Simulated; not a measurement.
A nudged elastic band was laid between two geometries of CH6BN (9 atoms, charge 0, multiplicity 1).

Computed with RKS B3LYP-D4/6-31G*.

```json
{"movable images": "5", "climbing image": "yes", "spring": "5.0 eV/Å²", "optimiser": "quadratic models (default)", "start path": "through a guess of the saddle point", "force threshold": "0.03 eV/Å", "iteration limit": "60", "end points": "relaxed"}
```

Initial state:

```xyz
9
Properties=species:S:1:pos:R:3
B 0.117 -0.183 0.314
H -0.142 -0.589 1.416
C 1.607 0.080 -0.136
H 2.174 -0.863 -0.139
H 1.702 0.526 -1.135
H 2.125 0.735 0.577
N -0.963 0.039 -0.546
H -1.924 -0.127 -0.283
H -0.859 0.382 -1.492
```

Final state:

```xyz
9
Properties=species:S:1:pos:R:3
B -1.448 -0.152 0.808
H 1.248 0.068 0.936
C 1.976 0.111 0.120
H 1.952 -0.828 -0.441
H 1.734 0.948 -0.543
H 2.979 0.259 0.531
N -1.517 -0.139 -0.578
H -2.394 -0.192 -1.090
H -0.693 -0.076 -1.169
```

Which bonds break or form, and what moves?

Bonds broken: B1–H2, B1–C3. Bonds formed: H2–C3. CH6BN becomes BH2N + CH4.

Give the energies along the band, and the barrier.

It converged. The highest image is number 3 of 0 to 6, 421.9 kJ/mol above the first end and 106.5 kJ/mol above the last; the last end lies 315.4 kJ/mol above the first. Neighbouring images differ by up to 3.5 eV, so the band resolves the path poorly. A vibrational analysis at the climbing image gives one clearly imaginary mode, 1186i cm⁻¹: a first-order saddle point. The orbitals stay closed-shell, which can raise the energy where a bond breaks towards radicals; this wasn't checked here.

```json
{"image": "0", "path coordinate (Å)": "0.00", "energy (kJ/mol)": "0.0", "B1–H2 (Å)": "1.20", "B1–C3 (Å)": "1.58", "H2–C3 (Å)": "2.43"}
{"image": "1", "path coordinate (Å)": "0.84", "energy (kJ/mol)": "3.4", "B1–H2 (Å)": "1.20", "B1–C3 (Å)": "1.58", "H2–C3 (Å)": "2.44"}
{"image": "2", "path coordinate (Å)": "1.68", "energy (kJ/mol)": "89.0", "B1–H2 (Å)": "1.15", "B1–C3 (Å)": "1.62", "H2–C3 (Å)": "2.10"}
{"image": "3", "path coordinate (Å)": "2.52", "energy (kJ/mol)": "421.9", "B1–H2 (Å)": "1.24", "B1–C3 (Å)": "2.18", "H2–C3 (Å)": "1.49"}
{"image": "4", "path coordinate (Å)": "3.10", "energy (kJ/mol)": "345.6", "B1–H2 (Å)": "1.75", "B1–C3 (Å)": "2.61", "H2–C3 (Å)": "1.13"}
{"image": "5", "path coordinate (Å)": "3.69", "energy (kJ/mol)": "319.9", "B1–H2 (Å)": "2.26", "B1–C3 (Å)": "3.07", "H2–C3 (Å)": "1.10"}
{"image": "6", "path coordinate (Å)": "4.27", "energy (kJ/mol)": "315.4", "B1–H2 (Å)": "2.71", "B1–C3 (Å)": "3.50", "H2–C3 (Å)": "1.09"}
```

What is the geometry of the highest image?


```xyz
9
Properties=species:S:1:pos:R:3:forces:R:3
B -0.473 -0.037 0.678 0.00 0.00 0.00
H 0.663 0.082 1.172 0.00 0.00 0.00
C 1.602 0.107 0.010 0.00 0.00 0.00
H 1.639 -0.832 -0.545 0.00 0.00 0.00
H 1.485 0.984 -0.630 0.00 0.00 0.00
H 2.475 0.212 0.659 0.00 0.00 0.00
N -1.016 -0.142 -0.591 0.00 0.00 0.00
H -2.018 -0.232 -0.699 0.00 0.00 0.00
H -0.519 -0.141 -1.477 0.00 0.00 0.00
```

Time of the run: 3.6 min on 1 thread of Arm Neoverse V1, with other jobs on the host, peak memory 0.11 GiB.
